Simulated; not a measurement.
Job for the program: R-CAM-B3LYP/def2-TZVPPD on CH2O (SMILES C=O). Files ending in .json are basis or fitting sets from the Basis Set Exchange.

Input:
```yaml
crystal:
  periodic: [false, false, false]
  atoms:
    - {symbol: C, position_ang: [-0.46930834, -0.45528439, 0.16497162]}
    - {symbol: O, position_ang: [0.66485995, -0.05572211, 0.13568639]}
    - {symbol: H, position_ang: [-0.71021650, -1.52942070, 0.25603581]}
    - {symbol: H, position_ang: [-1.33382768, 0.22935422, 0.10211369]}
basis:
  gaussian:
    orbitals: def2-TZVPPD.json
hamiltonian:
  xc: {name: CAM-B3LYP}
scf: {lower_state_search: off}
```

The head of its log:

```
WARN dft: RAYON_NUM_THREADS=2 ignored (pool sized by the plan → 2); use --threads N
Functional definition: CAM-B3LYP
these checks for a lower state are left out or cut short: stability, starts, cluster_reference, orbital_swaps, neighbouring_geometries, increment
integrals: 0.02 GiB planned
476 factors; their error is unknown
integrals: 0.05 GiB planned
160 factors; integrals over basis functions are off by at most 6.5e-5 eV
mean field: 0.29 GiB planned
mean field evaluation 1: about -3112.9570 eV, gradient 4.1e1 eV
mean field evaluation 2: about -3108.9564 eV, gradient 6.4e1 eV
```

### Question
Give the final energy of this run.

### Answer
-114.5055 hartree.
